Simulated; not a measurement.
C3H5N can be A, `CC1C=N1`, or B, `C=CN=C`.

Isolated molecules relaxed with PBE0-D4/def2-TZVP; ΔE leaves out vibrations. CBS: MP2 limit from def2 TZ/QZ plus the TZ coupled-cluster correction, frozen cores. Functionals use def2-TZVPP. B3LYP here is the variant with VWN-RPA as its local correlation; programs differ in this. Each species was taken in one conformer, which may not be the lowest.

A:

Z-matrix (Å, degrees):
```
C
C 1 1.499
H 1 1.093 2 110.9
H 1 1.092 2 111.0 3 120.2
H 1 1.094 2 110.9 3 -119.6
C 2 1.443 1 123.2 3 -141.1
N 2 1.527 1 118.6 3 -82.8
H 2 1.089 1 115.5 3 58.5
H 6 1.084 2 152.6 1 -76.7
```

B:

Z-matrix (Å, degrees):
```
C
C 1 1.328
H 1 1.082 2 121.1
H 1 1.083 2 120.3 3 -180.0
N 2 1.393 1 121.2 3 180.0
H 2 1.094 1 121.0 3 -0.0
C 5 1.266 2 117.6 1 -180.0
H 7 1.088 5 119.3 2 -180.0
H 7 1.098 5 123.1 2 0.0
```

(1) Which is lower in electronic energy at CCSD(T)/CBS, and by how much? (Best estimate.)

(2) Give E(B) − E(A) in kJ/mol with HF/def2-TZVPP, B2PLYP, BLYP-D4, PBE0-D4, B3LYP-D4, MP2/def2-TZVPP, LDA (SPW92). (An estimate is asked.)

(3) Does the order hold for the free energy at 298.15 K (harmonic terms from PBE0-D4)? (An estimate is asked.)

Largest T1 diagnostic: 0.012.

Answers

(1) The program gave: B, by 70.0 kJ/mol.

(2) The program gave: HF/def2-TZVPP -90.4, B2PLYP -76.3, BLYP-D4 -90.1, PBE0-D4 -63.3, B3LYP-D4 -85.1, MP2/def2-TZVPP -56.6, LDA (SPW92) -64.6. None reverses the order clearly.

(3) Computed: Yes: G(B) − G(A) = -69.9 kJ/mol, for one conformer each.

From BLYP to BHLYP (50 % exact exchange), in def2-TZVPP and without D4, E(B) − E(A) moves by +5.8 kJ/mol. In def2-TZVPP, CCSD(T) changes the Hartree–Fock value by +20.8 kJ/mol (the triples alone add −0.0 kJ/mol) and MP2 changes it by +33.8 kJ/mol.

Wall-clock times of runs on species here (9 atoms): BLYP-D4/def2-TZVPP single point (2 runs), 1.6 to 1.9 s each; PBE0-D4/def2-TZVPP single point (2 runs), 1.9 to 2.6 s each; B3LYP-D4/def2-TZVPP single point (2 runs), 2.4 to 3.2 s each; PBE0-D4/def2-TZVP relaxation (2 runs), 14 to 18 s each; CCSD(T)/def2-TZVPP single point (2 runs), 42 to 57 s each; PBE0-D4/def2-TZVP vibrational analysis (2 runs), 78 to 97 s each. They ran on 2 threads of Arm Neoverse V1 or Arm Neoverse V2. The hosts were shared with other jobs. The program was a development build.
